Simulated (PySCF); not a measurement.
**C2H4 (ethylene): levels of theory compared**

Wanted: a comparison of 6 runs (HF/STO-3G, HF/3-21G, B3LYP/6-31G*, BP86/cc-pVDZ, PBE0/def2-SVP, CCSD(T)/def2-SVP) of C2H4 (ethylene). The job is set up through a Python script.

The calculation is run with PySCF 2.14.0.

**1. The system as given**

C2H4: 6 atoms, total charge 0, spin state singlet. SMILES: `C=C`. The coordinates come from a PBE0-D4/def2-TZVP relaxation.

Bond lengths: C1–C2 1.323 Å, C1–H3 1.085 Å, C1–H4 1.085 Å, C2–H5 1.085 Å, C2–H6 1.085 Å. Angles: C1–C2–H5 121.7°, C1–C2–H6 121.7°, C2–C1–H3 121.7°, C2–C1–H4 121.7°, H5–C2–H6 116.7°, H3–C1–H4 116.7°.

**2. Energy and forces at HF/STO-3G (run 1)**

Contents of geometry.xyz:

```xyz
6

C     -0.087440    -0.639940    -0.142820
C      0.087490     0.639940     0.142810
H      0.031980    -1.412740     0.608940
H     -0.357440    -0.969100    -1.140500
H     -0.032090     1.412740    -0.608910
H      0.357510     0.969090     1.140480
```

Contents of run.py:

```python
# C=C
import pyscf.grad
from pyscf import gto, scf

molecule = gto.Mole()
molecule.atom = 'geometry.xyz'
molecule.max_memory = 1860
molecule.verbose = 4
molecule.charge = 0
molecule.spin = 0
molecule.basis = 'sto-3g'
molecule.build()

hf = scf.RHF(molecule)
hf.conv_tol = 1e-10
hf.kernel()
if not hf.converged:
    hf = hf.newton().run(hf.mo_coeff, hf.mo_occ)

e_final = hf.e_tot
print('E(%s) = %.9f' % ('HF', e_final))
grad = hf.Gradients().kernel()
hf.analyze()
```

Started as:

```console
OMP_NUM_THREADS=1 python run.py
```

The log of the run:

```text
PySCF version 2.14.0

[... 68 lines left out ...]
Nuclear Repulsion Energy =              33.486417454824704
[... 2 lines left out ...]
Two-electron Coulomb Energy =           70.957107916331651
[... 4 lines left out ...]
MO #2   energy= -11.0197404459586  occ= 2
[... 2 lines left out ...]
MO #5   energy= -0.603292748136581 occ= 2
[... 2 lines left out ...]
MO #8   energy= -0.329004918866062 occ= 2
[... 2 lines left out ...]
MO #11  energy= 0.692310216203938  occ= 0
[... 2 lines left out ...]
MO #14  energy= 1.0019642478505    occ= 0
[... 23 lines left out ...]
Dipole moment(X, Y, Z, Debye): -0.00006, -0.00000,  0.00001
```

Wall time 1.5 s (1 thread of Intel Xeon at 2.70GHz, shared host); peak memory 0.12 GiB.

**3. Energy and forces at HF/3-21G (run 2)**

Contents of input.py:

```python
from pyscf import gto, scf

mol = gto.M(
    atom='''
C     -0.087440    -0.639940    -0.142820
C      0.087490     0.639940     0.142810
H      0.031980    -1.412740     0.608940
H     -0.357440    -0.969100    -1.140500
H     -0.032090     1.412740    -0.608910
H      0.357510     0.969090     1.140480
''',
    max_memory=1860,
    verbose=4,
    basis='3-21g',
)

mf = scf.RHF(mol)
mf.conv_tol = 1e-10
mf.kernel()
if not mf.converged:
    mf = mf.newton().run(mf.mo_coeff, mf.mo_occ)

etot = mf.e_tot
print('E = %.10f Eh' % etot)
grad = mf.nuc_grad_method().kernel()
dip = mf.dip_moment()
pop, q = mf.mulliken_pop()
```

Started as:

```console
OMP_NUM_THREADS=1 python input.py
```

The log of the run:

```text
PySCF version 2.14.0

[... 56 lines left out ...]
converged SCF energy = -77.6005414500257
[... 13 lines left out ...]
Dipole moment(X, Y, Z, Debye): -0.00011,  0.00001,  0.00003
[... 33 lines left out ...]
charge of    5H =      0.21179
```

It took 1.5 s on 1 thread of Intel Xeon at 2.70GHz, shared host; peak memory 0.12 GiB.

Runs 3 to 4 aren't shown in full; the table further down has their settings and results.

**4. Energy and forces at PBE0/def2-SVP (run 5)**

Contents of run.py:

```python
# C=C
import pyscf.grad
from pyscf import gto, dft

mol = gto.Mole()
mol.atom = '''
C     -0.165238    -1.209311    -0.269891
C      0.165332     1.209311     0.269872
H      0.060433    -2.669692     1.150730
H     -0.675464    -1.831334    -2.155233
H     -0.060641     2.669692    -1.150673
H      0.675596     1.831315     2.155195
'''
mol.charge = 0
mol.basis = 'def2-svp'
mol.max_memory = 1860
mol.unit = 'bohr'
mol.verbose = 3
mol.build()

myscf = dft.RKS(mol)
myscf.xc = 'pbe0'
myscf.grids.level = 5
myscf.conv_tol = 1e-10
myscf.kernel()
if not myscf.converged:
    myscf = myscf.newton().run(myscf.mo_coeff, myscf.mo_occ)

energy = myscf.e_tot
print('Final energy', energy)
grad = myscf.Gradients().kernel()
myscf.analyze()
```

Started as:

```console
OMP_NUM_THREADS=1 python run.py
```

The log of the run:

```text
converged SCF energy = -78.4251817693464
Final energy -78.42518176934635
--------------- RKS gradients ---------------
         x                y                z
0 C     0.0003542617     0.0026303653     0.0005829084
1 C    -0.0003462990    -0.0026229457    -0.0005846936
2 H    -0.0007259202     0.0049641596    -0.0046439939
3 H     0.0017065616     0.0022028294     0.0062472044
4 H     0.0007158568    -0.0049690541     0.0046510874
5 H    -0.0017044608    -0.0022053544    -0.0062525128
----------------------------------------------
**** MO energy ****
MO #1   energy= -10.2330659195672  occ= 2
MO #2   energy= -10.2322211309042  occ= 2
MO #3   energy= -0.776421720062872 occ= 2
MO #4   energy= -0.589436875178627 occ= 2
MO #5   energy= -0.482551675932505 occ= 2
MO #6   energy= -0.433305180915487 occ= 2
MO #7   energy= -0.363829981758006 occ= 2
MO #8   energy= -0.287821295267578 occ= 2
MO #9   energy= 0.0154688514941617 occ= 0
MO #10  energy= 0.0980074938510285 occ= 0
MO #11  energy= 0.11688148377941   occ= 0
MO #12  energy= 0.13132053915928   occ= 0
MO #13  energy= 0.202006895489343  occ= 0
MO #14  energy= 0.338279636324576  occ= 0
MO #15  energy= 0.407860774003701  occ= 0
MO #16  energy= 0.448984034860007  occ= 0
MO #17  energy= 0.457371926241938  occ= 0
MO #18  energy= 0.508010224750074  occ= 0
MO #19  energy= 0.568398347859673  occ= 0
MO #20  energy= 0.599302152474276  occ= 0
MO #21  energy= 0.671126387336537  occ= 0
MO #22  energy= 0.692198617631643  occ= 0
MO #23  energy= 0.698361137862412  occ= 0
MO #24  energy= 0.714847514912918  occ= 0
MO #25  energy= 0.843450564139304  occ= 0
MO #26  energy= 1.06669907000042   occ= 0
MO #27  energy= 1.18045949355422   occ= 0
MO #28  energy= 1.24472062222074   occ= 0
MO #29  energy= 1.27902271139455   occ= 0
MO #30  energy= 1.59121490578173   occ= 0
MO #31  energy= 1.64178732853952   occ= 0
MO #32  energy= 1.64549565424821   occ= 0
MO #33  energy= 1.71538554497006   occ= 0
MO #34  energy= 1.76200721419117   occ= 0
MO #35  energy= 1.78506219345929   occ= 0
MO #36  energy= 1.8319564991213    occ= 0
MO #37  energy= 1.93362048236084   occ= 0
MO #38  energy= 2.07852698796554   occ= 0
MO #39  energy= 2.18155920489313   occ= 0
MO #40  energy= 2.26450935234467   occ= 0
MO #41  energy= 2.4046729278595    occ= 0
MO #42  energy= 2.4049295023299    occ= 0
MO #43  energy= 2.49842145376881   occ= 0
MO #44  energy= 2.72024472824903   occ= 0
MO #45  energy= 2.82169593883585   occ= 0
MO #46  energy= 2.85036778707643   occ= 0
MO #47  energy= 3.09504540060006   occ= 0
MO #48  energy= 3.36325874291737   occ= 0
 ** Mulliken atomic charges  **
charge of    0C =     -0.21239
charge of    1C =     -0.21240
charge of    2H =      0.10620
charge of    3H =      0.10620
charge of    4H =      0.10620
charge of    5H =      0.10620
Dipole moment(X, Y, Z, Debye): -0.00009,  0.00001,  0.00002
```

Run time: 12 s. Hardware: 1 thread of Intel Xeon at 2.70GHz, shared host; peak memory 0.51 GiB.

**5. A single-point energy at CCSD(T)/def2-SVP (run 6)**

Contents of input.py:

```python
from pyscf import gto, scf, cc

mol = gto.M(
    atom='''
C     -0.165238    -1.209311    -0.269891
C      0.165332     1.209311     0.269872
H      0.060433    -2.669692     1.150730
H     -0.675464    -1.831334    -2.155233
H     -0.060641     2.669692    -1.150673
H      0.675596     1.831315     2.155195
''',
    unit='bohr',
    verbose=4,
    max_memory=1860,
    spin=0,
    basis='def2-svp',
    charge=0,
)

calc0 = scf.RHF(mol)
calc0.conv_tol = 1e-10
calc0.kernel()
if not calc0.converged:
    calc0 = calc0.newton().run(calc0.mo_coeff, calc0.mo_occ)

mycc = cc.CCSD(calc0, frozen=2)
mycc.kernel()
e_t = mycc.ccsd_t()
e_tot = mycc.e_tot + e_t
print('E(%s) = %.9f' % ('CCSD(T)', e_tot))
calc0.analyze()
```

Started as:

```console
OMP_NUM_THREADS=1 python input.py
```

The log of the run:

```text
PySCF version 2.14.0

[... 56 lines left out ...]
converged SCF energy = -77.9779792999661
[... 33 lines left out ...]
Two-electron Coulomb Energy =           70.415109270232264
[... 8 lines left out ...]
MO #6   energy= -0.590132423635351 occ= 2
[... 6 lines left out ...]
MO #13  energy= 0.30427774594177   occ= 0
[... 6 lines left out ...]
MO #20  energy= 0.818691225962398  occ= 0
[... 6 lines left out ...]
MO #27  energy= 1.42381508275048   occ= 0
[... 6 lines left out ...]
MO #34  energy= 2.03229163471953   occ= 0
[... 6 lines left out ...]
MO #41  energy= 2.71184844591576   occ= 0
[... 6 lines left out ...]
MO #48  energy= 3.71278360362803   occ= 0
[... 57 lines left out ...]
Dipole moment(X, Y, Z, Debye): -0.00010,  0.00001,  0.00002
```

It took 3.3 s on 1 thread of Intel Xeon at 2.70GHz, shared host; peak memory 0.15 GiB.

**6. Overview of the runs**

| run | level | Cartesian functions | integration grid | energy (Eh) | dipole moment (D) of the reference | HOMO energy (eV) | LUMO energy (eV) | wall time |
| --- | --- | --- | --- | --- | --- | --- | --- | --- |
| 1 | HF/STO-3G | no | – | -77.073437 | 0.00 | -8.95 | 8.78 | 1.5 s |
| 2 | HF/3-21G | no | – | -77.600541 | 0.00 | -10.29 | 5.02 | 1.5 s |
| 3 | B3LYP/6-31G* (Cartesian functions) | yes | 5 | -78.587348 | 0.00 | -7.29 | 0.56 | 9 s |
| 4 | BP86/cc-pVDZ | no | 5 | -78.582747 | 0.00 | -6.66 | -0.71 | 11 s |
| 5 | PBE0/def2-SVP | no | 5 | -78.425182 | 0.00 | -7.83 | 0.42 | 12 s |
| 6 | CCSD(T)/def2-SVP | no | – | -78.291563 | 0.00 | -10.32 | 4.55 | 3.3 s |

**7. Results**

| quantity | value |
| --- | --- |
| run 6: total energy | -78.29156 Eh |
| run 6: dipole moment (Hartree–Fock density) | 0.00 D |
| run 6: HOMO energy (Hartree–Fock orbitals) | -10.32 eV |
| run 6: LUMO energy (Hartree–Fock orbitals) | 4.55 eV |
| run 6: HOMO–LUMO gap (Hartree–Fock orbitals) | 14.88 eV |
| run 6: correlation energy (2 core orbitals frozen) | -313.6 mEh |
| run 6: (T) correction | -9.81 mEh |
| run 6: T1 diagnostic | 0.010 |

**Reading.** Over runs 1, 2, 3, 4, 5 the HOMO–LUMO gap runs from 5.96 eV (BP86/cc-pVDZ) to 17.73 eV (HF/STO-3G). The two ends differ in method and basis. Totals of different functionals can't be ranked against each other. In run 1 the basis is minimal, so the values are rough. All runs together took 38 s, the longest 12 s.
